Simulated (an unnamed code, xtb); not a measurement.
## Relative energy of two isomers of C3H5FS

We compare a, `C[C@]1(F)CS1`, a singlet, with b, `CC(=S)CF`, a singlet. Both are isolated molecules in the gas phase, relaxed with r2SCAN-D4/def2-SVP; the shapes shown needn't be the lowest conformers.

a (Å):

```xyz
10

C    -0.9886   -1.5167    0.8670
C     0.2165   -1.0099    0.1321
C     0.7484    0.3553    0.2967
F     1.1611   -1.9900    0.0189
S    -0.0046    0.0381   -1.3429
H    -1.7397   -0.7235    0.9742
H    -1.4365   -2.3595    0.3208
H    -0.6850   -1.8725    1.8654
H     0.2134    1.0600    0.9454
H     1.8404    0.4530    0.2974
```

b (Å):

```json
{"atom": "C", "x (Å)": "-1.2522", "y (Å)": "-1.9391", "z (Å)": "0.0460"}
{"atom": "C", "x (Å)": "0.1078", "y (Å)": "-1.7220", "z (Å)": "0.6163"}
{"atom": "C", "x (Å)": "0.6724", "y (Å)": "-0.3334", "z (Å)": "0.4449"}
{"atom": "F", "x (Å)": "-0.1991", "y (Å)": "0.5084", "z (Å)": "-0.2173"}
{"atom": "S", "x (Å)": "0.9921", "y (Å)": "-2.8575", "z (Å)": "1.3865"}
{"atom": "H", "x (Å)": "-1.2472", "y (Å)": "-1.7012", "z (Å)": "-1.0323"}
{"atom": "H", "x (Å)": "-1.9635", "y (Å)": "-1.2225", "z (Å)": "0.4931"}
{"atom": "H", "x (Å)": "-1.5920", "y (Å)": "-2.9686", "z (Å)": "0.2094"}
{"atom": "H", "x (Å)": "0.9019", "y (Å)": "0.0949", "z (Å)": "1.4370"}
{"atom": "H", "x (Å)": "1.6181", "y (Å)": "-0.3900", "z (Å)": "-0.1234"}
```

Problem. Which of the two would you expect CCSD(T)/def2-SVP + ΔMP2/def2-TZVPP electronic energies to favour?

Solution. Not settled: CCSD(T)/def2-SVP + ΔMP2/def2-TZVPP gives E(b) − E(a) = +0.073 eV, but this leans on the basis-set step: CCSD(T) alone gives −0.032 eV.

Level by level:

| level | geometry | E(b) − E(a) (eV) | departure from the last row (eV) | job, with rough time for the two |
| --- | --- | --- | --- | --- |
| GFN2-xTB | GFN2-xTB | +0.177 | +0.103 | optimisation |
| HF/STO-3G | GFN2-xTB | +0.792 | +0.718 | single point, 0.53 s |
| r2SCAN-D4/def2-SVP//GFN2-xTB | GFN2-xTB | +0.100 | +0.027 | single point, 3.1 s |
| r2SCAN-D4/def2-SVP | r2SCAN-D4/def2-SVP | +0.096 | +0.023 | optimisation, 27 s |
| HF/def2-SVP | r2SCAN-D4/def2-SVP | −0.118 | −0.191 | part of the CCSD(T) run |
| MP2/def2-SVP | r2SCAN-D4/def2-SVP | +0.068 | −0.006 | part of the CCSD(T) run |
| CCSD(T)/def2-SVP | r2SCAN-D4/def2-SVP | −0.032 | −0.106 | single point |
| CCSD(T)/def2-SVP + ΔMP2/def2-TZVPP | r2SCAN-D4/def2-SVP | +0.073 |  | single point, 29 s |

As drawn, b has 1 C=S in place of 2 C–S. Structure a has a 3-membered ring, b no ring.

HF/def2-SVP, CCSD(T)/def2-SVP put the two in the other order. The largest departure from CCSD(T)/def2-SVP + ΔMP2/def2-TZVPP is that of HF/STO-3G, 0.718 eV. The last row adds to CCSD(T) the change of the MP2 difference between the two basis sets, here +0.106 eV.

With harmonic frequencies from r2SCAN-D4/def2-SVP (ideal gas, rigid rotor, one conformer each, 298.15 K, 1 atm): on the last row, ΔE + ΔZPE = +0.061 eV. A mode under 50 cm⁻¹ makes harmonic enthalpies and free energies unreliable, so none is given.

The correlated steps freeze 9 core orbitals. Codes used: unnamed code, xtb 6.7.1; the last row on 2 threads of Intel(R) Xeon(R) Processor @ 2.70GHz on a shared host.
